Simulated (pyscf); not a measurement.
A first-order saddle from PySCF, ωB97X-D3(BJ)/def2-SVP:

```xyz
8

C      1.2445     0.0998    -0.3592
C      0.1129     0.0667     0.3050
C     -1.1001    -0.1278     0.8407
C     -2.0151    -0.1879     1.8065
H      1.5347    -0.6800    -1.0700
H      1.9360     0.9310    -0.1839
H     -1.1880    -0.6055    -0.2397
H     -2.7943    -0.9505     1.6396
```
Charge 0, spin multiplicity 1.

Surface: singlet, charge 0. Lowest wavenumbers (cm⁻¹): 1022i, 225, 267, 472, 570.

Q: Name the species on either side of this saddle.

A: HC≡C–CH=CH₂ <-> :HC–CH=C=CH₂ [singlet], a hydrogen shift read from left to right: C–H broken and C–H formed. At CCSD(T)/def2-TZVPP + ΔMP2(QZVPP) it lies +91.7 kcal/mol from the left side and +21.0 kcal/mol from the right (each side as separated species at their lowest minima found). One saddle was located; it need not be the lowest between these sides. A restricted singlet here is unstable towards spin polarisation, as is usual where a triplet lies low; its energy is less safe. The CCSD(T) − MP2 part came from the unnamed code, without density fitting, on the same reference. The largest closed-shell T1 diagnostic is 0.037, which may signal static correlation.
